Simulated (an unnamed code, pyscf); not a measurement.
H₂N–SiH₃ (SMILES N[SiH3]) → SiH₂ (SMILES [SiH2]) [singlet] + NH₃ (SMILES N), a 1,1-elimination on the singlet surface: H–Si, N–Si broken, H–N formed. PySCF, gas phase, ωB97X-D3(BJ)/def2-SVP geometries. Wave-function energies: unnamed code, frozen core, RHF or UHF references. In kJ/mol, from the reactant's lowest minimum found.

```
level                      barrier  reaction energy
----------------------  ----------  ---------------
M06-2X/def2-TZVP            313.16          +282.00
ωB97X-D3(BJ)/def2-TZVP      321.10          +294.12
CCSD(T)/cc-pV(D+d)Z         309.66          +251.30
CCSDT(Q)/cc-pV(D+d)Z    (withheld)       (withheld)
CCSD(T)/cc-pV(T+d)Z         313.06          +269.60
CCSD(T)/cc-pV(Q+d)Z     (withheld)          +277.02
```

Task: Fill in the missing entries.

Result: 
- CCSDT(Q)/cc-pV(D+d)Z, barrier: 307.52
- CCSDT(Q)/cc-pV(D+d)Z, reaction energy: +251.03
- CCSD(T)/cc-pV(Q+d)Z, barrier: 315.31

In cc-pV(D+d)Z, going from CCSD(T) to CCSDT(Q) shifts the barrier by -2.14 and the reaction energy by -0.28 kJ/mol. With HF in the quadruple-zeta basis and the correlation energy extrapolated as X⁻³ from X = 3, 4, CCSD(T) gives 316.21 and +281.00; adding the double-zeta shift gives ΔE‡ = 314.08 and ΔE = +280.72 kJ/mol, without core correlation, relativity or geometry relaxation at these levels. On the product side the descent ends in an adduct with a N–Si contact, 136.45 kJ/mol under the separated species and 163.44 kJ/mol under the saddle at ωB97X-D3(BJ)/def2-TZVP. What is counted as broken (N–Si) persists as a longer contact in the product adduct; parting that adduct is a step of its own. The same reactants have a lower exit, to H₂N–SiH: [singlet] + H₂ (barrier +265.46 kJ/mol at ωB97M-D3(BJ), against +310.83 kJ/mol here). This is the saddle that the search found; another between the same sides may lie lower.
